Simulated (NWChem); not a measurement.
# C3H2ClF (SMILES FC1=CC1Cl) at 5 levels

We compute a comparison of 5 runs (HF/STO-3G, HF/3-21G, B3LYP/6-31G*, B2PLYP/6-31G**) of C3H2ClF. 

Program for the calculation: NWChem 7.3.0.

### 1 Starting point

C3H2ClF: 7 atoms, total charge 0, spin state singlet. As SMILES, `FC1=CC1Cl`. The coordinates come from a PBE0-D4/def2-TZVP relaxation.

Bond lengths: F1–C2 1.299 Å, C2–C3 1.288 Å, C2–C4 1.439 Å, C3–C4 1.503 Å, C4–Cl5 1.797 Å, C3–H6 1.075 Å, C4–H7 1.086 Å. Some angles: F1–C2–C3 149.0°, F1–C2–C4 144.3°, C3–C2–C4 66.6°, C2–C3–C4 61.5°, C2–C4–C3 51.9°, C2–C4–Cl5 120.4°, C3–C4–Cl5 119.9°, C2–C3–H6 154.3°, C4–C3–H6 144.1°, C2–C4–H7 124.6°.

### 2 Energy and gradient at HF/STO-3G (run 1)

Contents of nw.xyz:

```xyz
7

F      0.416000    -2.094500    -0.334400
C      0.254800    -0.851400     0.006900
C      0.154700     0.033300     0.937200
C      0.000700     0.474100    -0.491600
Cl    -1.623600     0.912000    -1.122900
H      0.123900     0.365700     1.959300
H      0.734800     1.092800    -1.000200
```

Contents of nw.nw:

```
start nw
memory stack 880 mb heap 220 mb global 1100 mb
geometry noautosym nocenter noautoz
  load format xyz nw.xyz
end
basis spherical bse
  * library STO-3G
end
scf
  thresh 1e-08
  maxiter 80
end
task scf gradient
```

Launch:

```bash
nwchem nw.nw > nw.out
```

What it wrote:

```text
[...]
  functions       =    31
[...]
  wavefunction    = RHF
[...]
         Total SCF energy =   -665.866412819207
      One-electron energy =  -1309.880490159284
      Two-electron energy =    448.307832189151
 Nuclear repulsion energy =    195.706245150926
        Time for solution =      3.0s
[...]
                         RHF ENERGY GRADIENTS
    atom               coordinates                        gradient
                 x          y          z           x          y          z
   1 F       0.786126  -3.958031  -0.631924   -0.005625   0.034789   0.010973
   2 C       0.481502  -1.608913   0.013039   -0.002526   0.000082  -0.025215
   3 C       0.292341   0.062928   1.771051    0.001561  -0.006331   0.012463
   4 C       0.001323   0.895919  -0.928989   -0.005448  -0.025430  -0.008077
   5 Cl     -3.068159   1.723430  -2.121973    0.016735  -0.005229   0.007963
   6 H       0.234137   0.691073   3.702540   -0.001219   0.001842   0.000363
   7 H       1.388571   2.065093  -1.890104   -0.003478   0.000276   0.001531
[...]
```

It took 4.5 s on 1 thread of Intel Xeon Platinum 8375C at 2.90GHz (Ice Lake), shared host; peak memory 0.1 GiB.

### 3 Energy and gradient at HF/3-21G (run 2)

Contents of run.py:

```python
from ase import Atoms
from ase.calculators.nwchem import NWChem

mol = Atoms(['F', 'C', 'C', 'C', 'Cl', 'H', 'H'], positions=[
    [0.416000, -2.094500, -0.334400],
    [0.254800, -0.851400, 0.006900],
    [0.154700, 0.033300, 0.937200],
    [0.000700, 0.474100, -0.491600],
    [-1.623600, 0.912000, -1.122900],
    [0.123900, 0.365700, 1.959300],
    [0.734800, 1.092800, -1.000200],
])

calc = NWChem(
    label='c3h2clf',
    theory='scf',
    memory='2200 mb',
    basis='3-21G',
    basispar='spherical bse',
    scf={'nopen': '0', 'rhf': None, 'thresh': '1e-08', 'maxiter': '80'},
)
mol.calc = calc

forces = mol.get_forces()
e = mol.get_potential_energy()
print(f"E = {e:.6f} eV")
print("forces (eV/A):")
for s, f in zip(mol.symbols, forces):
    print(f"{s:2s} {f[0]:10.5f} {f[1]:10.5f} {f[2]:10.5f}")
print("dipole (e A):", mol.get_dipole_moment().round(4))
```

Launch:

```bash
export ASE_NWCHEM_COMMAND="nwchem PREFIX.nwi > PREFIX.nwo"
python run.py
```

What it wrote:

```text
E = -18236.884531 eV
forces (eV/A):
F     0.14758   -0.97424   -0.25325
C    -0.15385    0.95984    0.86317
C    -0.02581   -0.25130    0.53011
C     2.02449    0.59737   -0.15946
Cl   -1.61414    0.36474   -0.56940
H     0.04993   -0.26544   -0.73652
H    -0.42819   -0.43097    0.32540
dipole (e A): [0.4505 0.0426 0.3946]
```

The calculator wrote c3h2clf.nwi:

```
title "c3h2clf"

permanent_dir c3h2clf

scratch_dir c3h2clf

start c3h2clf

geometry units angstrom nocenter noautosym noautoz
  F  4.1599999999999998e-01 -2.0945000000000000e+00 -3.3439999999999998e-01
  C  2.5480000000000003e-01 -8.5140000000000005e-01 6.8999999999999999e-03
  C  1.5470000000000000e-01 3.3300000000000003e-02 9.3720000000000003e-01
  C  6.9999999999999999e-04 4.7410000000000002e-01 -4.9159999999999998e-01
  Cl -1.6235999999999999e+00 9.1200000000000003e-01 -1.1229000000000000e+00
  H  1.2390000000000000e-01 3.6570000000000003e-01 1.9593000000000000e+00
  H  7.3480000000000001e-01 1.0928000000000000e+00 -1.0002000000000000e+00
end

memory 2200 mb

basis spherical bse noprint
   * library 3-21G
end

scf
  nopen 0
  rhf
  thresh 1e-08
  maxiter 80
end

task scf gradient
```

c3h2clf.nwo, cut to the lines that bear on the results:

```text
[...]
      One-electron energy =  -1312.871938175665
[... 1 line left out ...]
 Nuclear repulsion energy =    195.706245150926
[... 41 lines left out ...]
                       ROHF Final Molecular Orbital Analysis
[... 221 lines left out ...]
                              NWChem Gradients Module
[...]
  wavefunction    =   RHF
                         RHF ENERGY GRADIENTS
    atom               coordinates                        gradient
                 x          y          z           x          y          z
   1 F       0.786126  -3.958031  -0.631924   -0.002870   0.018946   0.004925
   2 C       0.481502  -1.608913   0.013039    0.002992  -0.018666  -0.016786
   3 C       0.292341   0.062928   1.771051    0.000502   0.004887  -0.010309
   4 C       0.001323   0.895919  -0.928989   -0.039370  -0.011617   0.003101
   5 Cl     -3.068159   1.723430  -2.121973    0.031390  -0.007093   0.011073
   6 H       0.234137   0.691073   3.702540   -0.000971   0.005162   0.014323
   7 H       1.388571   2.065093  -1.890104    0.008327   0.008381  -0.006328
[...]
```

Run time: 5.7 s. Hardware: 1 thread of Intel Xeon Platinum 8375C at 2.90GHz (Ice Lake), shared host; peak memory 0.1 GiB.

Runs 3 to 4 aren't shown in full; the table further down has their settings and results.

### 4 The energy at B2PLYP/6-31G(d,p) (spherical functions) (run 5)

Contents of c3h2clf.nw:

```
start c3h2clf
title "C3H2ClF"
memory 2200 mb

geometry units angstroms noautosym nocenter noautoz
   F      0.416000    -2.094500    -0.334400
   C      0.254800    -0.851400     0.006900
   C      0.154700     0.033300     0.937200
   C      0.000700     0.474100    -0.491600
   Cl    -1.623600     0.912000    -1.122900
   H      0.123900     0.365700     1.959300
   H      0.734800     1.092800    -1.000200
end

basis "ao basis" spherical bse
   * library 6-31G**
end

dft
   xc hfexch 0.53 becke88 0.47 lyp 0.73 mp2 0.27
   dftmp2 semidirect
   grid xfine
   convergence energy 1e-08
   maxiter 100
   mulliken
   noprint "final vectors analysis"
end

mp2
   freeze core 9
end

task dft energy
```

Launch:

```bash
nwchem c3h2clf.nw > c3h2clf.out
```

What it wrote:

```text
[...]
          Wavefunction type:  closed shell.
          No. of atoms     :     7
          No. of electrons :    46
[...]
          Charge           :     0
          Spin multiplicity:     1
[...]
          AO basis - number of functions:    84
[...]
              XC Information
              --------------
                     Hartree-Fock (Exact) Exchange  0.530
                    Becke 1988 Exchange Functional  0.470
              Lee-Yang-Parr Correlation Functional  0.730
[...]
 d= 0,ls=0.0,diis     1   -674.7777338732 -8.70D+02  1.14D-02  5.60D-01     4.9
[...]
 d= 0,ls=0.0,diis    10   -674.8553025241 -3.35D-09  1.11D-06  4.71D-09    41.1
         Total DFT energy =     -674.855302524105
      One electron energy =    -1317.885855910932
           Coulomb energy =      502.509247944427
    Exchange-Corr. energy =      -55.184939708526
 Nuclear repulsion energy =      195.706245150926
[...]
      Total Density - Mulliken Population Analysis
     ---------------------------------------------
    Atom       Charge   Shell Charges
 -----------   ------   -------------------------------------------------------
    1 F    9     9.27   2.00  0.94  3.30  1.02  1.99  0.02
    2 C    6     5.64   2.00  0.65  1.98  0.44  0.48  0.10
    3 C    6     6.08   2.00  0.67  2.04  0.53  0.80  0.04
    4 C    6     6.23   2.00  0.66  1.99  0.62  0.89  0.07
    5 Cl  17    17.10   2.00  2.00  5.98  1.39  3.59  0.55  1.57  0.03
    6 H    1     0.84   0.52  0.31  0.01
    7 H    1     0.84   0.53  0.29  0.01
[...]
  Basis functions       =     84
[...]
```

Wall time 47 s (1 thread of Intel Xeon Platinum 8375C at 2.90GHz (Ice Lake), shared host); peak memory 0.23 GiB.

### 5 All runs side by side

| run | level | iteration cap | module | energy (Eh) | dipole moment (D) | HOMO energy (eV) | LUMO energy (eV) | wall time |
| --- | --- | --- | --- | --- | --- | --- | --- | --- |
| 1 | HF/STO-3G | 80 | scf | -665.866413 | 2.85 | -8.92 | 7.74 | 4.5 s |
| 2 | HF/3-21G | 80 | scf | -670.193151 | 2.88 | -10.77 | 4.20 | 5.7 s |
| 3 | B3LYP/6-31G* (spherical functions) | 100 | dft | -675.441226 | 2.45 | -7.69 | 0.06 | 59 s |
| 4 | B3LYP/6-31G* (Cartesian functions) | 100 | dft | -675.447525 | 2.45 | -7.70 | 0.06 | 57 s |
| 5 | B2PLYP/6-31G** (spherical functions) | 100 | dft | -675.081874 | 2.54 | – | – | 47 s |

### 6 What came out

```
                       quantity          value
            run 5: total energy  -675.08187 Eh
run 5: dipole moment (SCF part)         2.54 D
```

The dipole moment (its size) runs from 2.45 D (B3LYP/6-31G*) to 2.88 D (HF/3-21G). The two ends differ in method and basis. Over runs 1, 2, 3, 4 the HOMO–LUMO gap runs from 7.76 eV (B3LYP/6-31G*) to 16.66 eV (HF/STO-3G). Totals of different functionals can't be ranked against each other. In run 1 the basis is minimal, so the values are rough. All runs together took 2.9 min, the longest 59 s.
